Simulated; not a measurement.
Reading a saddle point

A first-order saddle point of CH₇NSi, singlet, PBE0-D4/def2-TZVP, with one imaginary mode of 1324i cm⁻¹:

```json
{"atom": "Si1", "x (Å)": "-0.0255", "y (Å)": "0.5328", "z (Å)": "0.0142"}
{"atom": "H2", "x (Å)": "1.6075", "y (Å)": "0.1783", "z (Å)": "-0.6307"}
{"atom": "N3", "x (Å)": "-0.5901", "y (Å)": "0.7185", "z (Å)": "-1.5044"}
{"atom": "H4", "x (Å)": "0.9887", "y (Å)": "0.4400", "z (Å)": "-1.2934"}
{"atom": "H5", "x (Å)": "0.3871", "y (Å)": "1.6210", "z (Å)": "0.9510"}
{"atom": "C6", "x (Å)": "-0.3103", "y (Å)": "-1.0350", "z (Å)": "0.9446"}
{"atom": "H7", "x (Å)": "-0.8949", "y (Å)": "1.5932", "z (Å)": "-1.9032"}
{"atom": "H8", "x (Å)": "0.4892", "y (Å)": "-1.2259", "z (Å)": "1.6646"}
{"atom": "H9", "x (Å)": "-1.2510", "y (Å)": "-0.9452", "z (Å)": "1.4992"}
{"atom": "H10", "x (Å)": "-0.4007", "y (Å)": "-1.8779", "z (Å)": "0.2581"}
```

Computed with an electronic-structure code (basis: def2-TZVPP and def2-QZVPP); correlated methods freeze the cores. Extrapolation: Hartree–Fock as exp(−7.88 √X), correlation as X^−2.97.

Q: Which contacts change along the imaginary mode, and what lies on either side? (A judgement: the text doesn't fix the answer.)

A: By the calculation: The step is CH₇NSi ([CH3][SiH2][NH2]) → CH₅NSi ([CH3][SiH][NH]) + H₂, with the molecules in contact on both sides. Shortening one way: H2–H4; lengthening the same way: Si1–H2, N3–H4.
```json
{"pair": "H2–H4", "one side (Å)": "2.80", "saddle (Å)": "0.94", "other side (Å)": "0.75"}
{"pair": "Si1–H2", "one side (Å)": "1.49", "saddle (Å)": "1.79", "other side (Å)": "4.17"}
{"pair": "N3–H4", "one side (Å)": "1.01", "saddle (Å)": "1.62", "other side (Å)": "2.59"}
```

Q: Which side is lower, and how far does the saddle lie above each? (To be estimated.)

A: By the calculation: The side with Si1–H2, N3–H4 short is lower by 2.339 eV; the saddle lies 3.490 eV above it and 1.151 eV above the other (CCSD(T) at an estimated basis limit (MP2 extrapolated from triple and quadruple zeta, plus CCSD(T) − MP2 in triple zeta); electronic energies).

The T1 diagnostic stays at or below 0.017.

Labels in which every atom is bracketed show which atoms are joined, not bond orders.

For scale, one of the runs: CCSD(T)/def2-TZVPP, 202 basis functions, launched by `dft run in.yaml --threads 2 --pin off --events-out ev --progress --plain --max-ram 4352MiB`. The run took 83 s on 2 CPU threads of an Arm Neoverse N1 (shared host), with 2.5 GiB of host memory at its peak.
